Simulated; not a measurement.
**C4H7N: ladder of methods at one geometry in Python**

Wanted for C4H7N: a ladder of methods at one geometry.

All numbers are computed with the Python package of the program. The levels of theory stand in the script.

### Step 1. The structure

Bond lengths: C1–C2 1.510 Å, C2–C3 1.526 Å, C3–N4 1.366 Å, C3–C5 1.467 Å, N4–C5 1.383 Å, C1–H6 1.093 Å, C1–H7 1.130 Å, C1–H8 1.102 Å, C2–H9 1.088 Å, C2–H10 1.121 Å, C5–H11 1.111 Å, C5–H12 1.107 Å. Angles (14 of 22 angles, heavy atoms first): C1–C2–C3 110.6°, C2–C3–N4 121.7°, C2–C3–C5 180.0°, N4–C3–C5 58.3°, C3–N4–C5 64.5°, C3–C5–N4 57.2°, C1–C2–H9 111.9°, C1–C2–H10 106.0°, C3–C2–H9 112.3°, C3–C2–H10 108.1°, C2–C1–H6 114.0°, C2–C1–H7 104.3°, C2–C1–H8 111.5°, C3–C5–H11 116.6°.

The script reads c4h7n.xyz:

```xyz
12

C     1.63470    0.33710    0.28820
C     0.60210    0.18020   -0.80250
C    -0.77180   -0.11120   -0.20450
N    -1.00220   -1.22200    0.55700
C    -2.09220   -0.39130    0.37010
H     2.05760    1.34230    0.35930
H     1.05570    0.17450    1.24510
H     2.39330   -0.46040    0.24270
H     0.89880   -0.56450   -1.53880
H     0.55120    1.17080   -1.32490
H    -2.86750   -0.77210   -0.32870
H    -2.45980    0.31650    1.13710
```

### Step 2. The code

Contents of methods.py:

```python
from pathlib import Path

import dft as az
import numpy as np


def main() -> None:
    c4h7n = az.Crystal.molecule_from_extxyz("c4h7n.xyz")

    setup = c4h7n.calculation().basis(gaussian="def2-SVP")

    print("functional    E (Ha)        dipole (D)   HOMO (eV)  LUMO (eV)")
    for name in ["pbe0", "cam_b3lyp", "r2scan", "b3lyp", "lc_wpbe"]:
        summary = setup.functional(name).forces().orbitals().run(threads=1, backend="cpu", runs_dir="runs").report
        lines = Path(summary["orbitals_path"]).read_text().splitlines()
        field_of = lambda key: [line.split("=")[1].strip() for line in lines if line.startswith(key)]
        orbitals = [(27.211386 * float(e), s, float(n)) for e, s, n in zip(field_of("Ene="), field_of("Spin="), field_of("Occup="))]
        homo = max(e for e, _, n in orbitals if n > 0.5)
        lumo = min(e for e, _, n in orbitals if n < 0.5)
        dipole = 4.803205 * np.linalg.norm(summary["charge_distribution"]["dipole_moment_e_ang"])
        print(f"{name:10s} {summary['free_energy_ev'] / 27.211386246:14.6f} {dipole:9.3f} {homo:11.3f} {lumo:10.3f}")


if __name__ == "__main__":
    main()
```

### Step 3. Launch

Run with:

```
> python methods.py
```

The program printed:

```text
functional    E (Ha)        dipole (D)   HOMO (eV)  LUMO (eV)
pbe0          -210.865806     2.109      -7.298     -0.844
cam_b3lyp     -210.993375     2.111      -8.613      0.471
r2scan        -210.985446     2.099      -6.294     -1.808
b3lyp         -211.118556     2.068      -7.052     -1.046
lc_wpbe       -210.984434     2.155     -10.040      1.672
```

It took 24 s on 1 thread of Arm Neoverse V2, shared host; peak memory 0.3 GiB.

### Step 4. The engine's runs

From the records of these 5 runs:

```
run  functional  energy (eV)  SCF cycles  CPU time (s)
  1        pbe0   -5737.9509          18           4.1
  2   cam_b3lyp   -5741.4222          19           4.8
  3      r2scan   -5741.2065          20           6.2
  4       b3lyp   -5744.8286          17           4.2
  5     lc_wpbe   -5741.1789          20           3.9
```

Totals under unlike functionals or potentials can't be compared directly.

The fields below are those of run 1.

### Step 5. Orbitals and fields

The fields below are evaluated on a grid from the run's orbitals.

Frontier orbitals at PBE0/def2-SVP, with the share of their density that lies nearest to each atom:

```
orbital  energy (eV)                                     lies on
 HOMO-1        -7.69                   N4 46 %; C3 27 %; C5 13 %
   HOMO        -7.30  N4 39 %; C3 21 %; H11, H12 about 14 % each
   LUMO        -0.84                            C3 47 %; N4 36 %
```

ELF in a plane through or near 6 of the atoms.

Ten even steps from ' ' (0.00) to '@' (1.00):
```
                                                        
                                                        
                                                        
                    ..--::                              
                  ..##@@%%::                            
                  --@@@@@@++          ..--::            
              ..::++@@@@@@==  ....  ..==**++..          
            ..--==++%%@@%%..  ==::..==##%%++..          
            ::++====++##--  --**++==--==**==..          
            ::++++----%%++==++--==**==**--##++::        
            ..==++++##%%++####--::##--::%%@@@@**..      
              ..::--##--==##@@==::##++##@@@@@@@@--      
                  ..====::**##**++++::==@@@@@@@@--      
                  ..++%%##==::::--::  ..##@@@@**        
                  ..==##**--..          ..==--          
                    ::==--..                            
                                                        
                                                        
                                                        
                                                        
```
The map spans 11.0 Å across and 8.2 Å up, centred on the molecule. Atoms in the plane (x, y in Å): C1 (-1.6, 0.4), C2 (-0.7, -0.7), C3 (0.8, -0.3), C5 (2.2, 0.2), H7 (-1.0, 1.3), H11 (2.9, -0.6).

log10 of the density (e/Å³) in the same plane.

Values, 10 rows by 14 columns:
```
-4.0 -4.0 -4.0 -4.0 -4.0 -4.0 -4.0 -4.0 -4.0 -4.0 -4.0 -4.0 -4.0 -4.0
-4.0 -4.0 -4.0 -4.0 -3.6 -3.2 -3.2 -3.7 -4.0 -4.0 -3.9 -4.0 -4.0 -4.0
-4.0 -4.0 -4.0 -3.0 -2.2 -1.5 -1.6 -2.4 -2.8 -2.5 -2.4 -2.9 -4.0 -4.0
-4.0 -4.0 -3.0 -1.9 -0.8 -0.2 -0.3 -1.4 -1.3 -1.0 -0.9 -1.9 -3.2 -4.0
-4.0 -4.0 -2.6 -1.2  0.1  1.0 -0.4 -0.6 -0.2  0.2  0.0 -1.2 -2.7 -4.0
-4.0 -4.0 -2.8 -1.4 -0.3  0.2  0.0  0.1  0.6  0.3  0.2 -0.7 -2.3 -3.6
-4.0 -4.0 -3.5 -2.3 -1.4 -0.3  0.9 -0.1 -0.4 -0.8 -0.4 -0.9 -2.3 -3.6
-4.0 -4.0 -4.0 -3.4 -2.0 -1.0 -0.6 -1.3 -1.7 -2.1 -2.0 -2.2 -3.2 -4.0
-4.0 -4.0 -4.0 -4.0 -3.0 -2.3 -2.1 -2.5 -3.2 -3.7 -3.6 -3.7 -4.0 -4.0
-4.0 -4.0 -4.0 -4.0 -4.0 -3.8 -3.7 -4.0 -4.0 -4.0 -4.0 -4.0 -4.0 -4.0
```
The map spans 11.0 Å across and 8.2 Å up, centred on the molecule. Atoms in the plane (x, y in Å): C1 (-1.6, 0.4), C2 (-0.7, -0.7), C3 (0.8, -0.3), C5 (2.2, 0.2), H7 (-1.0, 1.3), H11 (2.9, -0.6).

On the surface of density 0.002 e/bohr³ the electrostatic potential runs from -1.76 V near N4 to 0.93 V near H9.

### Step 6. Summary of results

```
                                       quantity    value
                                  runs compared        5
HOMO-LUMO gap of the mean field (PBE0/def2-SVP)  6.45 eV
```

All 5 runs converged (17 to 20 cycles). The geometry is a force-field or estimated start, not a minimum of this method, and the basis set is short of its limit. A lower total doesn't mark the better method: functionals have no common bound, and MP2 and coupled cluster aren't variational. b3lyp holds the VWN-RPA fit, as in Gaussian; the form of ORCA and Turbomole is b3lyp5. Levels such as HOMO and LUMO are orbital energies: with these approximate functionals they aren't the ionisation energy and electron affinity, and their gap isn't the fundamental gap.
